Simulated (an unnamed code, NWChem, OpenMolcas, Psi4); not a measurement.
Computed against measured: atomisation enthalpy at 298 K

8 molecules with oxygen; the atomisation enthalpy at 298 K in kJ/mol, computed less measured. Shapes, held fixed at every level: PBE0-D4/def2-TZVP. Flexible molecules stand in one conformer, not always the lowest. Thermal terms are harmonic and unscaled (PBE0-D4/def2-TZVP); the spin-orbit lowering of the free atoms is taken from their spectra. Programs: unnamed code, NWChem 7.3.0, OpenMolcas 26.06, Psi4 1.11. A level may come from different programs for different species; with the same settings they agree closely. Measured values: Active Thermochemical Tables, CRC Handbook of Chemistry and Physics, NIST-JANAF tables.

Levels: A = HF/STO-3G; B = B3LYP/6-31G* (spherical functions); C = MP2/cc-pVDZ; D = CCSD/cc-pVDZ.

```
                 molecule  from tabulated heats      A     B     C     D
C2H3ClO (acetyl chloride)                  2700   -646   -26  -154  -270
    H2SO4 (sulfuric acid)                  2445  -2651  -295  -464  -648
   C2H6O (dimethyl ether)                  3175   -373    -4  -224  -272
          C3H6O (acetone)                  3924   -595   -12  -236  -335
    C3H6O (allyl alcohol)                  3832   -640   -42  -256  -349
  C3H6O (propionaldehyde)                  3893   -592   -15  -236  -334
    C3H8O2 (SMILES COCOC)                  4742   -741   -12  -321  -427
C4H8O (ethyl vinyl ether)                  5002   -655   -18  -322  -438
```

Question: Sum up the errors.

Answer: 
```
                             level                   kind  mean error  mean absolute error  worst case
                         HF/STO-3G           Hartree–Fock      -861.6                861.6       H2SO4
B3LYP/6-31G* (spherical functions)          global hybrid       -53.0                 53.0       H2SO4
                       MP2/cc-pVDZ    perturbation theory      -276.6                276.6       H2SO4
                      CCSD/cc-pVDZ  coupled cluster or CI      -384.1                384.1       H2SO4
```

On this set B3LYP/6-31G* (spherical functions) has the smallest mean absolute error and HF/STO-3G the largest. HF/STO-3G is too low in 8 of 8; B3LYP/6-31G* (spherical functions) is too low in 8 of 8; MP2/cc-pVDZ is too low in 8 of 8; CCSD/cc-pVDZ is too low in 8 of 8. Heats of the atoms come from ATcT where it has them. The levels differ in basis as well as in method. A functional in a double-zeta set wins here by errors that cancel. Where a negative error exceeds the measured value, the molecule comes out unbound. Hartree–Fock lacks correlation and underbinds. Correlated wave functions converge slowly with the basis. CCSD also lacks the triples, which bind further. The set is small.

Timing: PBE0-D4/def2-TZVP vibrational analysis in the unnamed code (5 runs, 7 to 13 atoms), 36 s to 2.7 min each on 2 to 4 threads. The times give a sense of scale. Some hosts were shared, so the times are rough. The unnamed code was a development build.
